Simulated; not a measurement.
Input file:

```yaml
crystal:
  periodic: [false, false, false]
  atoms:
    - {symbol: Si, position_ang: [0.000000, -0.478607, 2.991189]}
    - {symbol: Al, position_ang: [0.000000, -0.396470, -5.132396]}
    - {symbol: H, position_ang: [0.000000, 0.875077, 2.141208]}
basis:
  gaussian: {orbitals: 6-31G, point_charges: [{charge: -1.00, position_ang: [3.476, -0.966, 0.395]}]}
magnetization: {spin_polarized: true, initial_magnetization: 2}
correlation: {method: ccsdt_q_b, electrons: outside_noble_gas}
output: {forces: true}
```

```sh
$ dft run in.yaml --threads 1 --pin off --events-out ev --progress --plain --max-ram 2393MiB
```

Output:

```
524 factors; integrals over basis functions are off by at most 6.8e-8 eV
mean field evaluation 1: about -14451.2506 eV, gradient 6.8e0 eV
mean field evaluation 2: about -14451.2520 eV, gradient 6.8e0 eV
mean field evaluation 4: about -14451.5908 eV, gradient 4.8e0 eV
mean field evaluation 8: about -14451.5909 eV, gradient 4.8e0 eV
mean field evaluation 16: about -14456.2466 eV, gradient 4.6e-2 eV
mean field evaluation 32: about -14456.2475 eV, gradient 1.4e-7 eV
mean field evaluation 64: about -14456.0423 eV, gradient 1.5e-1 eV
mean field evaluation 96: about -14456.2547 eV, gradient 1.1e-1 eV
mean field evaluation 128: about -14456.2468 eV, gradient 8.8e-4 eV
mean field evaluation 160: about -14456.2468 eV, gradient 2.5e-4 eV
...
cycle 290  -2.04802770 eV  change   1.3e-11 eV  update   5.9e-8
cycle 291  -2.04802770 eV  change  -1.3e-11 eV  update   3.5e-8
cycle 292  -2.04802770 eV  change  -4.3e-11 eV  update   6.3e-8
cycle 293  -2.04802770 eV  change  -4.8e-11 eV  update   8.0e-8
cycle 294  -2.04802770 eV  change  -4.6e-11 eV  update   6.3e-8
cycle 295  -2.04802770 eV  change  -5.8e-11 eV  update   6.4e-8
cycle 296  -2.04802770 eV  change  -4.3e-11 eV  update   9.1e-8
cycle 297  -2.04802770 eV  change  -1.3e-11 eV  update   6.5e-8
cycle 298  -2.04802770 eV  change  -4.7e-12 eV  update   4.7e-8
cycle 299  -2.04802770 eV  change  -7.5e-12 eV  update   7.1e-8
Error: not converged in 300 cycles: update norm 1.007e-6, energy change -3.796e-10 eV, smallest ratio of the change in the update to the step in singles and doubles: 5.9e-4
```

The run gave no result to rely on (not converged).

Ran on 1 thread of Intel Xeon Platinum 8259CL, shared host: 56 s wall, 0.18 GiB peak host memory.
